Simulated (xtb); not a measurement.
**C4H2N− (SMILES C#C[CH-]C#N) at GFN1-xTB**

What is the vertical ionisation energy of C4H2N− at GFN1-xTB? 

The results are computed with xtb 6.7.1.

4 further runs of the same task are left out: 4 set aside as unsound or not needed.

## 1. The structure to begin with

The species is C4H2N− (7 atoms), meant as a singlet with charge -1. SMILES: `C#C[CH-]C#N`. The coordinates come from a GFN2-xTB relaxation.

Bond lengths: C1–C2 1.213 Å, C2–C3 1.383 Å, C3–C4 1.360 Å, C4–N5 1.172 Å, C1–H6 1.052 Å, C3–H7 1.090 Å. Angles: C1–C2–C3 177.8°, C2–C3–C4 123.1°, C3–C4–N5 178.1°, C2–C1–H6 176.0°, C2–C3–H7 118.7°, C4–C3–H7 118.2°.

## 2. Energy and forces at GFN1-xTB

.CHRG

```
-1
```

.UHF

```
0
```

mol.xyz

```xyz
7

C     -0.66622    -0.90348     1.55934
C     -0.07466    -0.36875     0.64511
C      0.62982     0.26737    -0.36076
C      0.03424     0.80459    -1.45941
N     -0.44344     1.27896    -2.41824
H     -1.19313    -1.42273     2.30708
H      1.71340     0.34403    -0.27311
```

The run is started by

```console
$ xtb mol.xyz --gfn1 --grad --parallel 1 | tee xtb.out
```

Output:

```text
* xtb version 6.7.1
[...]
[WARNING] Please study the warnings concerning your input carefully
-1- prog_main_parseArguments: The use of '--gfn1' is discouraged, please use '--gfn 1' next time
########################################################################
[...]
          :  # basis functions                  24          :
[...]
          :  # electrons                        24          :
[...]
          :  Hamiltonian                  GFN1-xTB          :
[...]
          :  net charge                         -1          :
          :  unpaired electrons                  0          :
[...]
   *** convergence criteria satisfied after 10 iterations ***
[...]
         ::                     SUMMARY                     ::
         :::::::::::::::::::::::::::::::::::::::::::::::::::::
         :: total energy             -12.826127100320 Eh    ::
         :: gradient norm              0.023636143501 Eh/a0 ::
         :: HOMO-LUMO gap              3.987616479566 eV    ::
         ::.................................................::
         :: SCC energy               -13.116657142617 Eh    ::
         :: -> electrostatic           0.132459478573 Eh    ::
         :: repulsion energy           0.292583524011 Eh    ::
         :: dispersion energy         -0.002053481714 Eh    ::
         :: halogen bond corr.         0.000000000000 Eh    ::
         :: add. restraining           0.000000000000 Eh    ::
         :: total charge              -1.000000000000 e     ::
         :::::::::::::::::::::::::::::::::::::::::::::::::::::
[...]
        12        2.0000           -0.1448565              -3.9417 (HOMO)
        13                          0.0016857               0.0459 (LUMO)
[...]
     #   Z sym  total        # sym  WBO       # sym  WBO       # sym  WBO
 ---------------------------------------------------------------------------
     1   6 C    3.920 --     2 C    2.669     6 H    0.988     3 C    0.121
     2   6 C    3.983 --     1 C    2.669     3 C    1.251
     3   6 C    3.800 --     4 C    1.316     2 C    1.251     7 H    0.941
                             5 N    0.162     1 C    0.121
     4   6 C    3.962 --     5 N    2.577     3 C    1.316
     5   7 N    2.877 --     4 C    2.577     3 C    0.162
     6   1 H    0.999 --     1 C    0.988
     7   1 H    1.010 --     3 C    0.941
 ---------------------------------------------------------------------------
[...]
          | TOTAL ENERGY              -12.826127100320 Eh   |
          | GRADIENT NORM               0.023636143501 Eh/α |
          | HOMO-LUMO GAP               3.987616479566 eV   |
           -------------------------------------------------
[...]
```

Standard error:

```text
normal termination of xtb
```

Wall time 0.021 s (1 thread of Intel Xeon 6975P-C (Granite Rapids), shared host).

## 3. Doublet neutral C4H2N

input.inp

```
$chrg 0
$spin 1
$end
```

in.coord

```
$coord angs
    -0.6662200    -0.9034800     1.5593400  C
    -0.0746600    -0.3687500     0.6451100  C
     0.6298200     0.2673700    -0.3607600  C
     0.0342400     0.8045900    -1.4594100  C
    -0.4434400     1.2789600    -2.4182400  N
    -1.1931300    -1.4227300     2.3070800  H
     1.7134000     0.3440300    -0.2731100  H
$end
```

The run is started by

```console
$ xtb in.coord --gfn 1 -I input.inp --grad > in.out
```

Output:

```text
* xtb version 6.7.1
[...]
          :  # basis functions                  24          :
[...]
          :  # electrons                        23          :
[...]
          :  Hamiltonian                  GFN1-xTB          :
[...]
          :  net charge                          0          :
          :  unpaired electrons                  1          :
[...]
   *** convergence criteria satisfied after 10 iterations ***
[...]
         ::                     SUMMARY                     ::
         :::::::::::::::::::::::::::::::::::::::::::::::::::::
         :: total energy             -12.556158254123 Eh    ::
         :: gradient norm              0.049422659261 Eh/a0 ::
         :: HOMO-LUMO gap              4.177152802440 eV    ::
         ::.................................................::
         :: SCC energy               -12.846688296421 Eh    ::
         :: -> electrostatic           0.015459254114 Eh    ::
         :: repulsion energy           0.292583524011 Eh    ::
         :: dispersion energy         -0.002053481714 Eh    ::
         :: halogen bond corr.         0.000000000000 Eh    ::
         :: add. restraining           0.000000000000 Eh    ::
         :: total charge               0.000000000000 e     ::
         :::::::::::::::::::::::::::::::::::::::::::::::::::::
[...]
        12        1.0000           -0.3963190             -10.7844 (HOMO)
        13                         -0.2428114              -6.6072 (LUMO)
[...]
     #   Z sym  total        # sym  WBO       # sym  WBO       # sym  WBO
 ---------------------------------------------------------------------------
     1   6 C    3.911 --     2 C    2.653     6 H    0.980     3 C    0.134
     2   6 C    3.986 --     1 C    2.653     3 C    1.269
     3   6 C    3.773 --     4 C    1.278     2 C    1.269     7 H    0.934
                             5 N    0.148     1 C    0.134
     4   6 C    3.965 --     5 N    2.631     3 C    1.278
     5   7 N    2.932 --     4 C    2.631     3 C    0.148
     6   1 H    0.991 --     1 C    0.980
     7   1 H    1.001 --     3 C    0.934
 ---------------------------------------------------------------------------
[...]
          | TOTAL ENERGY              -12.556158254123 Eh   |
          | GRADIENT NORM               0.049422659261 Eh/α |
          | HOMO-LUMO GAP               4.177152802440 eV   |
           -------------------------------------------------
[...]
```

Standard error:

```text
normal termination of xtb
```

Run time: 0.021 s. Hardware: 1 thread of Intel Xeon 6975P-C (Granite Rapids), shared host.

## 4. Summary of results

Level: GFN1-xTB.

| quantity | value |
| --- | --- |
| singlet C4H2N−: total energy | -12.82613 Eh |
| singlet C4H2N−: HOMO energy | -3.94 eV |
| singlet C4H2N−: LUMO energy | 0.05 eV |
| singlet C4H2N−: HOMO–LUMO gap | 3.99 eV |
| singlet C4H2N−: dispersion energy | -5.39 kJ/mol |
| singlet C4H2N−: largest force on an atom | 0.938 eV/Å |
| doublet neutral C4H2N: total energy | -12.55616 Eh |
| doublet neutral C4H2N: dipole moment | 3.88 D |
| doublet neutral C4H2N: HOMO energy (partly filled) | -10.78 eV |
| doublet neutral C4H2N: LUMO energy | -6.61 eV |
| doublet neutral C4H2N: dispersion energy | -5.39 kJ/mol |
| doublet neutral C4H2N: largest force on an atom | 2.060 eV/Å |
| vertical detachment energy (to the doublet neutral) | 7.346 eV |

**Reading.** Removing an electron at fixed nuclei costs 7.35 eV (709 kJ/mol). The largest force (singlet C4H2N−) is 0.94 eV/Å: the shape isn't a stationary point for this species at this level. No empirical shift is applied, and without it xTB methods put this difference several eV too high.
